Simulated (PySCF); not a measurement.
Molecule: `FCCl`, CH2ClF.

Bonds (- single, = double, # triple, : aromatic): F1-C2 1.345 Å, C2-Cl3 1.773 Å. C2 carries H4, H5.

Spin–spin couplings on one PBE0-D3(BJ)/def2-SVP geometry, PySCF 2.14.0 with density-fitted response routines, gas phase, non-relativistic, equivalent pairs averaged; isotopes ¹⁹F, ¹³C, ¹H; functional B3LYP.

Problem. How do the couplings (Hz) change with the basis set? Times are CPU seconds on shared hosts with different chips, so compare them loosely. Far from the basis limit: pcJ-0, 6-31G*, def2-TZVP, cc-pVTZ.

Solution. 
```tsv
basis set	functions	¹J(F1,C2)	¹J(C2,H4)	²J(F1,H4)	²J(H4,H5)	core-s
pcJ-0	49	-446.1	151.7	35.3	-3.6	2.5
6-31G*	50	-245.6	180.7	49.1	-4.5	2
pcJ-1	105	-324.9	186.0	53.9	-3.3	4.1
def2-TZVP	111	-353.6	177.7	49.0	-3.2	6.7
cc-pVTZ	122	-311.9	166.4	38.0	-2.3	7.8
aug-cc-pVTZ-J	200	-331.9	189.2	56.1	-4.0	10
pcJ-2	204	-325.8	187.0	56.0	-3.3	12
```

The Fermi-contact term samples the wavefunction at the nucleus, which is why sets with added tight s functions (names with J) are made for couplings.

Hardware used for the timed runs behind this: one thread of Arm Neoverse V2 (where recorded). Some machines were shared with other jobs.
